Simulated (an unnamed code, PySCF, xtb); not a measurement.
Acid–base and redox partners of methanol, `CO`. All species are isolated molecules in the gas phase. One relaxed conformer stands for each flexible species; it need not be the lowest. Strings in code marks are SMILES.

Quantity: bond dissociation enthalpy (X–H) at 298 K, in eV. HF references are unrestricted for open shells and restricted for singlets. Thermal and zero-point terms are GFN2-xTB rigid-rotor harmonic values (xtb).

Level 1: frozen-core CCSD(T)/cc-pVTZ // PBE0-D3(BJ)/def2-TZVP (unnamed code)
Level 2: PBE-D3(BJ)/def2-TZVP // PBE0-D3(BJ)/def2-TZVP (PySCF)
Level 3: B3LYP/6-31G* // PBE0-D3(BJ)/def2-TZVP (PySCF)
Level 4: HF/6-31G* // PBE0-D3(BJ)/def2-TZVP (PySCF)

```tsv
species	level 2	level 3	level 4
H atom removed from O2: `[O]C`	4.21	4.08	2.81
H atom removed from C1: `[CH2]O` (H–C–O–H torsion 176°)	3.95	4.10	3.19
```

Task: What does level 1 give for each?

Result: 
- H atom removed from O2: `[O]C`: 4.42
- H atom removed from C1: `[CH2]O` (H–C–O–H torsion 176°): 4.12
